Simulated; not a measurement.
Isolated molecules relaxed with PBE0-D4/def2-TZVP; ΔE leaves out vibrations. CBS: MP2 limit from def2 TZ/QZ plus the TZ coupled-cluster correction, frozen cores. This one scheme is used for every species. One conformer a species, not always the lowest.

Consider the substitution at a C–O bond: `O=COCF` + `NCS` → `NCSCF` + `O=CO`.

| species | CCSD/CBS(def2) energy (Eh) |
| --- | --- |
| `O=COCF` | -327.99349 |
| `NCS` | -493.49947 |
| `NCSCF` | -631.92343 |
| `O=CO` | -189.57721 |

Task: Work out ΔE.

Result: ΔE = (-631.92343) + (-189.57721) − (-327.99349) − (-493.49947) = -0.00768 Eh = -20.2 kJ/mol. CCSD(T)/CBS gives -21.8 kJ/mol.

Largest T1 diagnostic among the species: 0.016.

From PBE to PBE0 (25 % exact exchange), in def2-TZVPP and without D4, ΔE moves by +3.5 kJ/mol. In def2-TZVPP, CCSD(T) changes the Hartree–Fock value by −10.3 kJ/mol (the triples alone add −1.6 kJ/mol) and MP2 changes it by −16.2 kJ/mol.

Wall-clock times of runs on species here: PBE0-D4/def2-TZVP vibrational analysis (2 runs), 51 to 53 s each. They ran on 2 threads of AMD EPYC or Arm Neoverse V2. Shared hosts; development build.
